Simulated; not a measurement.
Input (SVWN5/def2-TZVP):

Input:
```yaml
crystal:
  periodic: [false, false, false]
  atoms:
    - {symbol: N, position_ang: [-0.00000000, -0.00000000, -0.61062678]}
    - {symbol: O, position_ang: [0.00000000, 0.00000000, 0.53429844]}
basis:
  gaussian:
    orbitals: def2-TZVP
hamiltonian:
  xc: {name: SVWN5}
magnetization: {spin_polarized: true, initial_magnetization: 1}
relax: {f_tol: 0.003, max_steps: 100}
```

End of the output:

```
reference -3509.58269160 eV, -128.9747850357 hartree; 8, 7 occupied and 54, 55 virtual orbitals, 306 factors
relax step   1: F+E_penalty+E_count = -3509.58267580 eV  Δ(F+E_penalty+E_count) = +0.000e0 eV  max|allowed force component| = 1.739e-1 eV/Å  Δτ_max = 0.0000 Å  (60 SCF iters, accepted)
these checks for a lower state are left out or cut short: starts, cluster_reference, orbital_swaps, neighbouring_geometries, increment
integrals: 0.01 GiB planned
306 factors; their error is unknown
mean field: 0.11 GiB planned
mean field evaluation 32: about -3509.5828 eV, gradient 1.5e-5 eV
mean field -3509.58281722 eV, -128.9747896522 hartree, gradient 1.5e-5 eV, S^2 0.751344; 0 other end points of the search recorded, 0 dependent functions left out
the calculation of the forces begins
reference -3509.58283303 eV, -128.9747902330 hartree; 8, 7 occupied and 54, 55 virtual orbitals, 306 factors
relax step   2: F+E_penalty+E_count = -3509.58281722 eV  Δ(F+E_penalty+E_count) = -1.414e-4 eV  max|allowed force component| = 1.892e-2 eV/Å  Δτ_max = 0.0007 Å  (31 SCF iters, accepted)
these checks for a lower state are left out or cut short: starts, cluster_reference, orbital_swaps, neighbouring_geometries, increment
integrals: 0.01 GiB planned
306 factors; their error is unknown
mean field: 0.11 GiB planned
mean field -3509.58281893 eV, -128.9747897149 hartree, gradient 1.5e-5 eV, S^2 0.751345; 0 other end points of the search recorded, 0 dependent functions left out
the calculation of the forces begins
reference -3509.58283473 eV, -128.9747902957 hartree; 8, 7 occupied and 54, 55 virtual orbitals, 306 factors
relax step   3: F+E_penalty+E_count = -3509.58281893 eV  Δ(F+E_penalty+E_count) = -1.706e-6 eV  max|allowed force component| = 8.250e-5 eV/Å  Δτ_max = 0.0001 Å  (31 SCF iters, accepted)
integrals: 0.01 GiB planned
306 factors; their error is unknown
mean field: 0.11 GiB planned
mean field evaluation 64: about -3509.5828 eV, gradient 2.5e-3 eV
mean field -3509.58281893 eV, -128.9747897149 hartree, gradient 1.5e-5 eV, S^2 0.751345; 4 other end points of the search recorded, 0 dependent functions left out
the calculation of the forces begins
reference -3509.58283473 eV, -128.9747902957 hartree; 8, 7 occupied and 54, 55 virtual orbitals, 306 factors
Total energy: -3509.58283473 eV, -128.9747902957 hartree
Atom 0 at    -0.000000     0.000000    -0.611451 Å, force     0.000000     0.000000    -0.000083 eV/Å
Atom 1 at     0.000000    -0.000000     0.535123 Å, force    -0.000000    -0.000000     0.000083 eV/Å
Dipole moment:     0.000000     0.000000     0.051206 e Å
```
